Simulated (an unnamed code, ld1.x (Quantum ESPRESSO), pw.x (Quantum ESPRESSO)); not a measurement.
curium (bcc): variants of one TM potential in the solid

```
Element                 : Cm (Z = 96)
Generator               : ld1.x (Quantum ESPRESSO) 7.5
Type                    : norm-conserving Troullier–Martins (Kleinman–Bylander form)
Functional              : PBEsol
Relativity              : scalar-relativistic
Frozen core             : [Rn]
Valence charge          : 10
Reference configuration : 5f7 6d1 7s2 7p0
Partial waves           : 7p (bound, empty): rc 3.25 bohr; 6d (bound): rc 3.25 bohr; 5f (bound): rc 1.65 bohr; 7s (bound): rc 3.05 bohr
Local potential         : the s channel
Core correction         : Bessel-smoothed model core inside 1.20 bohr
```

Crystal test: bcc Cm in pw.x 7.5, no spin, 12³ k-points, Fermi–Dirac smearing 0.01 Ry, cutoffs set for each file from its atomic test. The reference is all-electron LAPW (unnamed code) with the same functional, mesh and smearing; V0 and B0 come from Birch–Murnaghan fits to the pressures at five volumes. Errors are pseudo minus all-electron; Δ is the rms difference of the E(V) curves that follow from these fits, minima aligned, over ±6 % about the mean V0. Mesh and smearing are coarse, so the numbers serve the comparison and aren't converged zero-temperature values; the lattice is a test structure that the element need not adopt. Spin polarisation and strong correlation are left out, which matters for this element.

The all-electron pressure does not pass through zero within these volumes, so pressures are compared.

Base: Atomic configuration tests: 1 of 7 tests not solved or not reliable.

3 further variants are left out: they gave no file fit for a test, a broken result, the same result as the base, or pressures whose basis-set error rivals the error shown.

| change | cutoffs (Ry) | pw.x | mean pressure error (GPa) |
| --- | --- | --- | --- |
| base | 170/680 | converged | +0.68 |
| wave 7s (bound): rc 3.05 bohr becomes 7s (bound): rc 3.94 bohr | 170/680 | converged | -1.10 |

Q: Give the row for: wave 7s (bound): rc 3.05 bohr becomes 7s (bound): rc 4.50 bohr.

A: pw.x: converged; mean pressure error (GPa): -7.69.

Timing: 3 of the runs behind this needed 2.5 to 2.6 s of wall time each, on one thread of Arm Neoverse V1. The hosts were shared with other jobs, which can slow a run.
